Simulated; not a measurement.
Isomers of C₄H₈O₂, relaxed with PBE0-D4/def2-TZVP; electronic energies, one conformer each and not always the lowest. Functionals use def2-TZVPP; CBS adds triple-zeta CCSD(T) − MP2 to the MP2 limit of def2-TZVPP and def2-QZVPP.

Order them by energy at frozen-core CCSD(T)/CBS, lowest first. (An estimate is asked.)
A. `CC1OCCO1`
B. `CCC(=O)OC`
C. `C1COCCO1`
D. `C1COCOC1`

B (0.0 kJ/mol), A (79.5 kJ/mol), D (84.5 kJ/mol), C (107.9 kJ/mol).

How do HF/CBS(def2), PBE0-D4, PBE-D4, r2SCAN-D4 place them (kJ/mol, against `CCC(=O)OC`)? (Estimate.)

Computed: 
```csv
isomer,HF/CBS(def2),PBE0-D4,PBE-D4,r2SCAN-D4
`C1COCCO1`,124.7,105.9,115.8,119.3
`CC1OCCO1`,92.1,77.2,88.4,89.7
`C1COCOC1`,102.6,82.2,93.2,95.3
```

Wall times of runs on species here: PBE0-D4/def2-TZVP vibrational analysis (2 runs), 93 s to 2.1 min each. They ran on one NVIDIA H100 GPU, with 2 threads of AMD EPYC 7R13 (where recorded). Some shared hosts and GPUs; development build.
